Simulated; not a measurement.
Born–Oppenheimer molecular dynamics of CH₅FSi (8 atoms, charge 0, multiplicity 1). It starts at the highest image of a converged band. Of that band: Neighbouring images differ by up to 1.9 eV, so the band resolves the path poorly. A vibrational analysis at the climbing image gives one clearly imaginary mode, 896i cm⁻¹: a first-order saddle point.

Level of theory: UKS BLYP-D4/def2-mTZVP.

* ensemble: NVE (velocity Verlet)
* time step: 0.5 fs
* steps asked: 200
* starting velocities drawn for: 100 K
* seed: 8215

First frame:

```xyz
8
Properties=species:S:1:pos:R:3
Si -0.940 -0.123 -0.213
C 0.827 -0.655 0.238
H -1.209 1.101 -1.407
F -0.660 1.906 -0.810
H -1.581 0.081 1.142
H 1.468 -0.784 -0.642
H 0.804 -1.611 0.785
H 1.291 0.085 0.908
```

(1) What does the run give?

(2) What happens to the structure?

(3) How do temperature and energy run in time?

Answers

(1) All steps were run.

| Property | Result |
| --- | --- |
| steps done | 200 |
| time covered | 100 fs |
| mean temperature over the second half | 2195 K |
| spread of the potential energy over the second half | 91.0 meV per atom |
| mean potential energy of the second half above the start | -203.3 meV per atom |

The conserved energy stayed within 0.91 meV per atom of its start (net change -0.57 meV per atom), so the integration is sound. The system heated up, since it started high on the potential surface and ran downhill. A run of 0.1 ps of so small a system gives no equilibrium averages. The orbitals stay closed-shell, which can raise the energy where a bond breaks towards radicals; this wasn't checked here.

(2) The step under study would form Si1–H3, Si1–F4 and break H3–F4. These pairs go: Si1–H3 1.73 → 1.53 Å, Si1–F4 2.13 → 1.63 Å, H3–F4 1.14 → 2.78 Å. In the last frame they stand as after the step (other bonds may differ from the relaxed reactants and products). These pairs come and go: their bonding changes 9 times, last at 90 of 100 fs, so the outcome isn't settled. It ends as one piece, CH5FSi. Pairs count as bonded within 1.25 times the sum of covalent radii (0.12 Å more for H–H). This is one draw of velocities; another would differ in detail.

(3) 
| time (fs) | T (K) | potential energy less start (eV) | conserved less start (meV/atom) |
| --- | --- | --- | --- |
| 0.0 | 100 | 0.000 | 0.00 |
| 5.0 | 46 | 0.042 | 0.03 |
| 10.0 | 97 | 0.003 | 0.03 |
| 15.0 | 379 | -0.215 | 0.09 |
| 20.0 | 1706 | -1.245 | 0.06 |
| 25.0 | 3190 | -2.398 | -0.27 |
| 30.0 | 2726 | -2.037 | -0.03 |
| 35.0 | 2458 | -1.830 | -0.15 |
| 40.0 | 1495 | -1.084 | -0.27 |
| 45.0 | 2372 | -1.767 | -0.67 |
| 50.0 | 2432 | -1.810 | -0.11 |
| 55.0 | 2598 | -1.938 | -0.06 |
| 60.0 | 3092 | -2.328 | -0.91 |
| 65.0 | 1975 | -1.460 | -0.67 |
| 70.0 | 444 | -0.265 | 0.22 |
| 75.0 | 1957 | -1.442 | -0.15 |
| 80.0 | 3070 | -2.302 | 0.21 |
| 85.0 | 3605 | -2.721 | -0.32 |
| 90.0 | 1477 | -1.068 | 0.04 |
| 95.0 | 1250 | -0.894 | -0.29 |
| 100.0 | 3352 | -2.527 | -0.57 |

Run time: 5 min on 2 threads of Arm Neoverse V1 (shared host), peak memory 0.14 GiB.
